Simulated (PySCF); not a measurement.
Give a GFN2-xTB geometry of `C/C=C\C(F)F`.

```
atom  x, y, z in Å
C1     1.559   -0.353   -0.116
C2     0.608    0.737   -0.465
C3    -0.692    0.757   -0.212
C4    -1.435   -0.340    0.491
F5    -1.466   -1.487   -0.245
F6    -2.729    0.012    0.685
H7     1.095   -1.131    0.482
H8     1.937   -0.806   -1.033
H9     2.413    0.056    0.422
H10    1.043    1.577   -0.989
H11   -1.316    1.580   -0.525
H12   -1.015   -0.601    1.477
```

Any rigid rotation of these coordinates is as good. Atoms count from 1 in this order. Of the pairs four or more bonds apart, C4···H7 is among the closest relative to their van der Waals radii: 2.65 Å, 91 % of the sum of Bondi's values. The 3 C–C bonds span 1.324 Å (C2=C3, drawn double) to 1.499 Å (C3–C4, drawn single), a spread of 0.175 Å.

Bonds between heavy atoms (Å): C1–C2 1.489, C2=C3 1.324, C3–C4 1.499, C4–F5 1.364, C4–F6 1.355.

Structure optimised with GFN2-xTB, isolated species.

Point group: C1 (no symmetry element, even within 0.4 Å). No GFN2-xTB frequencies stand behind this structure, so it isn't proved a minimum. One conformer, not necessarily the lowest (C2–C3–C4–F5 -67°).

The numbers are calculated, not measured.

Cost: the PBE0/pcSseg-1 NMR shielding run behind this (12 atoms in its input) needed 7.6 s of wall time on one thread of Intel Xeon 6975P-C, with a peak memory of 0.63 GiB. The host was shared with other jobs, which can slow a run.
